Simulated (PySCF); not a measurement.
**One shape, several levels: triplet CPO−**

Wanted: a comparison of 4 runs (UMP2/STO-3G, NEVPT2(4,4)/STO-3G, ROCCSD(T)/STO-3G, FCI/STO-3G) of triplet CPO−. 

Program for the calculation: PySCF 2.14.0.

7 further runs of the same task are left out: 7 set aside as unsound or not needed.

## 1. Starting point

The species is CPO− (3 atoms), meant as a triplet with charge -1. As SMILES of the parent species, `[O-]C#P`. The shape is that of a GFN2-xTB optimisation. That shape belongs to the parent species and isn't relaxed for this state.

Bond lengths: O1–C2 1.191 Å, C2–P3 1.580 Å. Angles: O1–C2–P3 179.9°.

## 2. A single-point energy at UMP2/STO-3G (run 1)

Input file geometry.xyz:

```xyz
3

O      0.777240     0.927660     0.529290
C      0.076510     0.090600     0.052160
P     -0.853750    -1.018250    -0.581450
```

Input file run.py:

```python
from pyscf import gto, scf, mp

mol = gto.M(
    atom='geometry.xyz',
    basis='sto-3g',
    charge=-1,
    max_memory=1860,
    verbose=3,
    spin=2,
)

myscf = scf.UHF(mol)
myscf.conv_tol = 1e-10
myscf.kernel()
if not myscf.converged:
    myscf = myscf.newton().run(myscf.mo_coeff, myscf.mo_occ)

pt = mp.MP2(myscf, frozen=7).run()
e_final = pt.e_tot
print(f'total energy: {e_final:.8f} hartree')
```

Started as:

```bash
$ OMP_NUM_THREADS=1 python run.py
```

The log of the run:

```text
WARN: HOMO 0.189546141866313 >= LUMO -0.160102612648073

converged SCF energy = -447.813353556219  <S^2> = 2.0049095  2S+1 = 3.0032712
E(UMP2) = -447.918710316245  E_corr = -0.105356760026284
E(SCS-UMP2) = -447.915111113204  E_corr = -0.101757556984528
total energy: -447.91871032 hartree
```

Wall time 0.83 s (1 thread of Intel Xeon Platinum 8375C at 2.90GHz (Ice Lake), shared host); peak memory 0.12 GiB.

## 3. A single-point energy at NEVPT2(4,4)/STO-3G (run 2)

Input file input.xyz:

```xyz
3

O      0.777240     0.927660     0.529290
C      0.076510     0.090600     0.052160
P     -0.853750    -1.018250    -0.581450
```

Input file run.py:

```python
import numpy
from pyscf import gto, scf, mp, mcscf, mrpt

mol = gto.M(
    atom='input.xyz',
    verbose=3,
    spin=2,
    charge=-1,
    max_memory=1860,
    basis='sto-3g',
)

hf = mol.ROHF()
hf.conv_tol = 1e-10
hf.kernel()
if not hf.converged:
    hf = hf.newton().run(hf.mo_coeff, hf.mo_occ)

pt = mp.MP2(scf.addons.convert_to_uhf(hf)).run()
noons, natorbs = mcscf.addons.make_natural_orbitals(pt)
print('natural occupations', numpy.round(noons[:40], 4))
cas = mcscf.CASSCF(hf, 4, 4)
cas.fix_spin_(ss=2.0)
cas.natorb = True
cas.kernel(natorbs)
e_pt2 = mrpt.NEVPT(cas).kernel()
e_final = cas.e_tot + e_pt2
print(f'total energy: {e_final:.8f} hartree')
```

Started as:

```bash
$ OMP_NUM_THREADS=1 python run.py
```

The log of the run:

```text
converged SCF energy = -447.811789317681
E(UMP2) = -447.918932721696  E_corr = -0.107143404014826
E(SCS-UMP2) = -447.914988521429  E_corr = -0.103199203747522
natural occupations [2.     2.     2.     2.     2.     2.     1.9999 1.999  1.9982 1.9874
 1.9794 1.9791 1.9787 1.9692 1.0187 1.0013 0.0536 0.0233 0.0123]
CASSCF energy = -447.836337916214
CASCI E = -447.836337916214  E(CI) = -1.57998939598787  S^2 = 2.0000000
Sr    (-1)',   E = -0.00000001183972
Si    (+1)',   E = -0.00335619058527
Sijrs (0)  ,   E = -0.01780763341490
Sijr  (+1) ,   E = -0.03463375487300
Srsi  (-1) ,   E = -0.00031791474833
Srs   (-2) ,   E = -0.00018293046596
Sij   (+2) ,   E = -0.01645254994107
Sir   (0)' ,   E = -0.01887232839771
Nevpt2 Energy = -0.091623314265952
total energy: -447.92796123 hartree
```

Run time: 1.3 s. Hardware: 1 thread of Intel Xeon Platinum 8375C at 2.90GHz (Ice Lake), shared host; peak memory 0.12 GiB.

## 4. A single-point energy at ROCCSD(T)/STO-3G (run 3)

Input file calc.py:

```python
from pyscf import gto, scf, cc

mol = gto.M(
    atom=[
    ('O', (0.777240, 0.927660, 0.529290)),
    ('C', (0.076510, 0.090600, 0.052160)),
    ('P', (-0.853750, -1.018250, -0.581450)),
],
    basis='sto-3g',
    max_memory=1860,
    charge=-1,
    verbose=4,
    spin=2,
)

mf = scf.ROHF(mol)
mf.conv_tol = 1e-10
mf.kernel()
if not mf.converged:
    mf = mf.newton().run(mf.mo_coeff, mf.mo_occ)

mycc = cc.CCSD(mf, frozen=7)
mycc.kernel()
e_t = mycc.ccsd_t()
energy = mycc.e_tot + e_t
print('E(%s) = %.9f' % ('CCSD(T)', energy))
```

Started as:

```bash
$ OMP_NUM_THREADS=1 python calc.py
```

The log of the run:

```text
PySCF version 2.14.0

[... 36 lines left out ...]
WARN: HOMO 0.189546141866314 >= LUMO 0.189546602763712
[... 24 lines left out ...]
converged SCF energy = -447.811789317681
[... 1 line left out ...]
WARN: RCCSD method does not support ROHF method. ROHF object is converted to UHF object and UCCSD method is called.
[... 12 lines left out ...]
Init t2, MP2 energy = -0.105859353592748
[... 23 lines left out ...]
UCCSD converged
[... 2 lines left out ...]
E(CCSD(T)) = -447.943838528
```

Wall time 0.99 s (1 thread of Intel Xeon Platinum 8375C at 2.90GHz (Ice Lake), shared host); peak memory 0.12 GiB.

## 5. The energy at FCI/STO-3G (run 4)

Input file calc.py:

```python
from pyscf import gto, scf, mcscf

mol = gto.M(
    atom='O 0.777240 0.927660 0.529290; C 0.076510 0.090600 0.052160; P -0.853750 -1.018250 -0.581450',
    verbose=4,
    charge=-1,
    basis='sto-3g',
    spin=2,
    max_memory=1860,
)

myscf = scf.ROHF(mol)
myscf.conv_tol = 1e-10
myscf.kernel()
if not myscf.converged:
    myscf = myscf.newton().run(myscf.mo_coeff, myscf.mo_occ)

cas = mcscf.CASCI(myscf, myscf.mo_coeff.shape[-1] - 7, (mol.nelec[0] - 7, mol.nelec[1] - 7))  # full CI above the frozen core
cas.fix_spin_(ss=2.0)
cas.kernel()
e_tot = cas.e_tot
print('E = %.10f Eh' % e_tot)
```

Started as:

```bash
$ OMP_NUM_THREADS=1 python calc.py
```

The log of the run:

```text
PySCF version 2.14.0

[... 36 lines left out ...]
WARN: HOMO 0.189546141866314 >= LUMO 0.189546602763712
[... 24 lines left out ...]
converged SCF energy = -447.811789317681
[... 1 line left out ...]
******** <class 'pyscf.mcscf.casci.CASCI'> ********
CAS (9e+7e, 12o), ncore = 7, nvir = 0
natorb = False
canonicalization = True
sorting_mo_energy = False
******** <class 'pyscf.fci.addons.SpinPenaltyFCISolver'> ********
max. cycles = 200
conv_tol = 1e-08
davidson only = True
linear dependence = 1e-12
level shift = 0.001
max iter space = 12
nroots = 1
pspace_size = 400
spin = None
Density matrix diagonal elements [1.99362649 1.9862756  1.98424012 1.96011255 1.96173595 1.97758684
 1.48341167 1.47592037 0.56230917 0.55645257 0.04074398 0.01758467]
CASCI converged
CASCI E = -447.952657739114  E(CI) = -49.8916524500204  S^2 = 2.0000000
E = -447.9526577391 Eh
```

Run time: 3.6 s. Hardware: 1 thread of Intel Xeon Platinum 8375C at 2.90GHz (Ice Lake), shared host; peak memory 0.16 GiB.

## 6. All runs side by side

```tsv
run	level	frozen core orbitals	active selection	energy (Eh)	correlation energy (mEh)	wall time
1	UMP2/STO-3G	7	–	-447.918710	-105.4	0.83 s
2	NEVPT2(4,4)/STO-3G	–	mp2 natural orbitals	-447.927961	–	1.3 s
3	ROCCSD(T)/STO-3G	7	–	-447.943839	-132.0	0.99 s
4	FCI/STO-3G	7	–	-447.952658	-140.9	3.6 s
```

## 7. Results

| quantity | value |
| --- | --- |
| run 4: total energy | -447.95266 Eh |
| run 4: correlation energy (7 core orbitals frozen) | -140.9 mEh |

What this shows: Against full CI in this basis: UMP2 +33.9 mEh; ROCCSD(T) +8.8 mEh. In runs 1, 2, 3, 4 the HOMO lies above zero, so the outermost electron may be held by the basis alone. In runs 1, 2, 3, 4 the basis is minimal, so the values are rough. All runs together took 6.8 s, the longest 3.6 s.
